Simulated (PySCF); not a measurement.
**Löwdin shares of the frontier orbitals**

Compound: C5H6O.
SMILES with atom numbers: `[CH3:1][c:2]1[cH:3][cH:4][o:5][cH:6]1` (hydrogens: H7, H8, H9 on C1; H10 on C3; H11 on C4; H12 on C6)

Structure used (GFN2-xTB), in Å, numbered top down from 1:
```xyz
12
C5H6O angstrom
C     -1.7484   -0.0992   -0.0316
C     -0.2706    0.0718    0.0058
C      0.7107   -0.9492   -0.1349
C      1.9168   -0.3318   -0.0362
O      1.7606    0.9877    0.1556
C      0.4354    1.2238    0.1804
H     -2.2422    0.8617    0.0880
H     -2.0572   -0.5380   -0.9795
H     -2.0736   -0.7640    0.7678
H      0.5299   -1.9937   -0.2867
H      2.9198   -0.7073   -0.0830
H      0.1200    2.2375    0.3281
```

The calculation used TDDFT wB97X-D/def2-SVPD, vertical, gas phase, core orbitals frozen in the response in PySCF 2.14.0, density-fitted response routines.

Kohn–Sham orbitals with the atoms that hold most of them (Löwdin shares over 4%, at most four atoms; ? is withheld):

```tsv
orbital	ε (eV)	atoms
LUMO+2	2.93	C4 21%, O5 19%, H11 14%, C1 14%
LUMO+1	2.43	C1 24%, C6 12%, C3 12%, C4 8%
LUMO	2.14	C4 22%, O5 19%, C6 17%, C3 15%
HOMO	-8.31	?
HOMO-1	-9.64	?
HOMO-2	-11.95	C1 16%, C2 15%, C3 15%, O5 14%
HOMO-3	-12.80	O5 26%, C1 25%, C2 24%, C3 7%
```

Question: Give the leading atoms of the HOMO.

Answer: C6 (bonded to C, O and H) 30%; C4 (bonded to C, O and H) 24%; C2 (bonded to 3 C) 17%; C3 (bonded to 2 C and H) 11%.

Question: Which atoms hold the HOMO-1, and with what shares?

Answer: C3 (bonded to 2 C and H) 30%; O5 (bonded to 2 C) 23%; C2 (bonded to 3 C) 20%; C4 (bonded to C, O and H) 10%. By element: carbon 60% or more, oxygen 23%.

Question: How does S1 compare with the orbital gap of 10.45 eV?

Answer: S1 is at 6.26 eV (f = 0.153), 4.19 eV below the gap, made of HOMO→LUMO (97%). 

Question: Give energy, strength and leading configuration of S1 and S2, and follow the Löwdin shares of the leading atoms from the occupied to the empty orbital.

Answer: 
- S1 (6.26 eV, f 0.153), HOMO→LUMO (97%): C6 30% → 17%, C4 24% → 22%, O5 at most 11% → 19%
- S2 (6.66 eV, f 0.0004), HOMO→LUMO+1 (85%): C6 30% → 12%, C4 24% → 8%, C1 at most 11% → 24%

Timing: the TDDFT wB97X-D/def2-SVPD run behind this (12 atoms in its input) took 24 s on one thread (processor not recorded).
